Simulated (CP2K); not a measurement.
**CH4Si (SMILES C[SiH]): PBE/TZV2P-MOLOPT-PBE-GTH (core potential)**

Aim: the energy change on altering one bond length of CH4Si at PBE/TZV2P-MOLOPT-PBE-GTH (core potential), from 2 runs. 

The results are computed with CP2K 2026.2.

### Step 1. The system as given

The species is CH4Si (6 atoms), meant as a singlet with charge 0. As SMILES, `C[SiH]`. Geometry: relaxed at PBE0-D4/def2-TZVP.

Bond lengths: C1–Si2 1.892 Å, C1–H3 1.098 Å, C1–H4 1.091 Å, C1–H5 1.098 Å, Si2–H6 1.531 Å. Angles: C1–Si2–H6 94.2°, Si2–C1–H3 109.7°, Si2–C1–H4 113.8°, Si2–C1–H5 109.5°, H3–C1–H4 109.0°, H3–C1–H5 105.5°, H4–C1–H5 109.0°.

### Step 2. The energy at PBE/TZV2P-MOLOPT-PBE-GTH (core potential)

The input, run.inp:

```
&GLOBAL
 PROJECT_NAME run
 RUN_TYPE ENERGY
 PRINT_LEVEL MEDIUM
&END GLOBAL
&FORCE_EVAL
 METHOD Quickstep
 &DFT
  BASIS_SET_FILE_NAME BASIS_MOLOPT_UZH
  POTENTIAL_FILE_NAME POTENTIAL_UZH
  CHARGE 0
  MULTIPLICITY 1
  &QS
   METHOD GPW
   EPS_DEFAULT 1.0E-10
  &END QS
  &MGRID
   CUTOFF 400
   REL_CUTOFF 50
   NGRIDS 4
  &END MGRID
  &POISSON
   PERIODIC NONE
   POISSON_SOLVER MULTIPOLE
  &END POISSON
  &SCF
   SCF_GUESS ATOMIC
   EPS_SCF 1.0E-06
   MAX_SCF 80
   ADDED_MOS 5
   &DIAGONALIZATION
    ALGORITHM STANDARD
   &END DIAGONALIZATION
   &MIXING
    METHOD BROYDEN_MIXING
    ALPHA 0.4
    NBUFFER 4
   &END MIXING
  &END SCF
  &XC
   &XC_FUNCTIONAL PBE
   &END XC_FUNCTIONAL
  &END XC
  &PRINT
   &MOMENTS
    PERIODIC F
    REFERENCE COM
    MAX_MOMENT 1
   &END MOMENTS
   &MO ON
    ENERGIES T
    OCCUPATION_NUMBERS T
    NDIGITS 6
    &EACH
     QS_SCF 0
    &END EACH
    ADD_LAST NUMERIC
   &END MO
   &HIRSHFELD OFF
   &END HIRSHFELD
  &END PRINT
 &END DFT
 &SUBSYS
  &CELL
   ABC [angstrom] 9.1 9.9 9.5
   PERIODIC NONE
  &END CELL
  &COORD
   SCALED T
   C    0.50289011   0.45371717   0.45506316
   Si   0.61396703   0.51187879   0.61217895
   H    0.38603297   0.44926263   0.48328421
   H    0.53679121   0.35577778   0.41372632
   H    0.51052747   0.52927273   0.37080000
   H    0.52879121   0.64422222   0.62920000
  &END COORD
  &KIND C
   BASIS_SET TZV2P-MOLOPT-PBE-GTH-q4
   POTENTIAL GTH-PBE-q4
  &END KIND
  &KIND Si
   BASIS_SET TZV2P-MOLOPT-PBE-GTH-q4
   POTENTIAL GTH-PBE-q4
  &END KIND
  &KIND H
   BASIS_SET TZV2P-MOLOPT-PBE-GTH-q1
   POTENTIAL GTH-PBE-q1
  &END KIND
 &END SUBSYS
&END FORCE_EVAL
```

The run is started by

```console
$ OMP_NUM_THREADS=1 cp2k.psmp run.inp > run.out
```

What it wrote:

```text
CP2K| version string:                                       CP2K version 2026.2
[...]
 GLOBAL| Method name                                                        CP2K
[...]
 GLOBAL| Run type                                                         ENERGY
[...]
 DFT| Spin restricted Kohn-Sham (RKS) calculation                            RKS
 DFT| Multiplicity                                                             1
[...]
 DFT| Charge                                                                   0
[...]
 FUNCTIONAL| PBE:
 QS| Method:                                                                 GPW
[...]
 QS| Density cutoff [a.u.]:                                                200.0
[...]
 QS| Relative density cutoff [a.u.]:                                        25.0
[...]
                             - Atoms:                                          6
[...]
                             - Spherical basis functions:                    114
[...]
 Number of electrons:                                                         12
[...]
     1 NoMix/Diag. 0.40E+00    1.4     0.80660424       -11.5530902625 -1.16E+01
[...]
    20 Broy./Diag. 0.40E+00    1.3     0.00000065       -11.9054998367 -3.30E-08
  *** SCF run converged in    20 steps ***
[...]
  Overlap energy of the core charge distribution:               0.00000084240650
  Self energy of the core charge distribution:                -29.21532658419755
  Core Hamiltonian energy:                                      8.25970941923399
  Hartree energy:                                              13.33590449251686
  Exchange-correlation energy:                                 -4.28578800661047
  Total energy:                                               -11.90549983665067
[...]
                     Mulliken Population Analysis
 #  Atom  Element  Kind  Atomic population                           Net charge
       1     C        1          4.134546                             -0.134546
       2     Si       2          3.735960                              0.264040
       3     H        3          0.998345                              0.001655
       4     H        3          0.992374                              0.007626
       5     H        3          0.999662                              0.000338
       6     H        3          1.139114                             -0.139114
 # Total charge                             12.000000                 -0.000000
[...]
  Dipole moment [Debye]
    X= -0.8777730E+00 Y= -0.1525915E+00 Z= -0.1016888E+01  Total=      1.3519731
 ENERGY| Total FORCE_EVAL ( QS ) energy [hartree]            -11.905499836650675
[...]
```

Run time: 27 s. Hardware: 1 thread of Arm Neoverse V1, shared host; peak memory 1.1 GiB.

### Step 3. The distorted shape at the same level

The input, qs.inp:

```
&global
    project_name qs
    run_type ENERGY
    print_level MEDIUM
&end
&force_eval
    method Quickstep
    &dft
        basis_set_file_name BASIS_MOLOPT_UZH
        potential_file_name POTENTIAL_UZH
        &qs
            method GPW
            eps_default 1.0E-10
        &end
        &mgrid
            cutoff 400
            rel_cutoff 50
            ngrids 4
        &end
        &poisson
            periodic NONE
            poisson_solver MULTIPOLE
        &end
        &scf
            scf_guess ATOMIC
            eps_scf 1.0E-06
            max_scf 80
            added_mos 5
            &diagonalization
                algorithm STANDARD
            &end
            &mixing
                method BROYDEN_MIXING
                alpha 0.2
                nbuffer 8
            &end
        &end
        &xc
            &xc_functional PBE
            &end
        &end
        &print
            &moments
                periodic F
                reference COM
                max_moment 1
            &end
            &mo ON
                energies T
                occupation_numbers T
                ndigits 6
                &each
                    qs_scf 0
                &end
                add_last NUMERIC
            &end
            &hirshfeld OFF
            &end
        &end
    &end
    &subsys
        &cell
            abc 10.4 9.9 9.5
            periodic NONE
        &end
        &coord
            C      1.182545    -0.313081    -0.692011
            Si     2.193345     0.262719     0.800589
            H     -1.156900    -0.410100    -0.102200
            H      1.491045    -1.282681    -1.084711
            H      1.252045     0.434919    -1.492511
            H      1.418245     1.572919     0.962289
        &end
        &topology
            &center_coordinates
            &end
        &end
        &kind C
            basis_set TZV2P-MOLOPT-PBE-GTH-q4
            potential GTH-PBE-q4
        &end
        &kind Si
            basis_set TZV2P-MOLOPT-PBE-GTH-q4
            potential GTH-PBE-q4
        &end
        &kind H
            basis_set TZV2P-MOLOPT-PBE-GTH-q1
            potential GTH-PBE-q1
        &end
    &end
&end
```

The run is started by

```console
$ OMP_NUM_THREADS=1 cp2k.psmp -i qs.inp -o qs.out
```

What it wrote:

```text
CP2K| version string:                                       CP2K version 2026.2
[...]
 GLOBAL| Method name                                                        CP2K
[...]
 GLOBAL| Run type                                                         ENERGY
[...]
 DFT| Spin restricted Kohn-Sham (RKS) calculation                            RKS
 DFT| Multiplicity                                                             1
[...]
 DFT| Charge                                                                   0
[...]
 FUNCTIONAL| PBE:
 QS| Method:                                                                 GPW
[...]
 QS| Density cutoff [a.u.]:                                                200.0
[...]
 QS| Relative density cutoff [a.u.]:                                        25.0
[...]
                             - Atoms:                                          6
[...]
                             - Spherical basis functions:                    114
[...]
 Number of electrons:                                                         12
[...]
     1 NoMix/Diag. 0.20E+00    1.2     0.81901818       -11.4216554638 -1.14E+01
[...]
    26 Broy./Diag. 0.20E+00    1.4     0.00000067       -11.7523846669 -4.85E-07
  *** SCF run converged in    26 steps ***
[...]
  Overlap energy of the core charge distribution:               0.00000058020622
  Self energy of the core charge distribution:                -29.21532658419755
  Core Hamiltonian energy:                                      7.89107847862148
  Hartree energy:                                              13.66481203566729
  Exchange-correlation energy:                                 -4.09294917719772
  Total energy:                                               -11.75238466690028
[...]
                     Mulliken Population Analysis
 #  Atom  Element  Kind  Atomic population                           Net charge
       1     C        1          4.191231                             -0.191231
       2     Si       2          3.718824                              0.281176
       3     H        3          1.032199                             -0.032199
       4     H        3          0.964412                              0.035588
       5     H        3          0.978978                              0.021022
       6     H        3          1.114356                             -0.114356
 # Total charge                             12.000000                 -0.000000
[...]
  Dipole moment [Debye]
    X=  0.6517035E+00 Y=  0.9818592E-01 Z= -0.6155918E+00  Total=      0.9018376
 ENERGY| Total FORCE_EVAL ( QS ) energy [hartree]            -11.752384666900278
[...]
```

Wall time 36 s (1 thread of Arm Neoverse V1, shared host); peak memory 1.3 GiB.

### Step 4. What came out

At PBE/TZV2P-MOLOPT-PBE-GTH (core potential):

```
                                                         quantity         value
                                        first shape: total energy  -11.90550 Eh
                                       first shape: dipole moment        1.35 D
                                         first shape: HOMO energy      -5.25 eV
                                         first shape: LUMO energy      -3.36 eV
                                       first shape: HOMO–LUMO gap       1.89 eV
                                    distorted shape: total energy  -11.75238 Eh
                                   distorted shape: dipole moment        0.90 D
                                     distorted shape: HOMO energy      -5.64 eV
                                     distorted shape: LUMO energy      -4.51 eV
                                   distorted shape: HOMO–LUMO gap       1.12 eV
energy change with the C1–H3 bond stretched from 1.098 to 2.415 Å      4.166 eV
```

One bond (distorted shape) is far stretched, which a spin-restricted single reference describes badly; a broken-symmetry solution may lie lower. With the C1–H3 bond stretched from 1.098 to 2.415 Å the energy rises by 4.17 eV (96 kcal/mol). The first shape isn't relaxed at this level, so the change isn't measured from a minimum. A restricted reference can't describe the breaking bond well at this length.
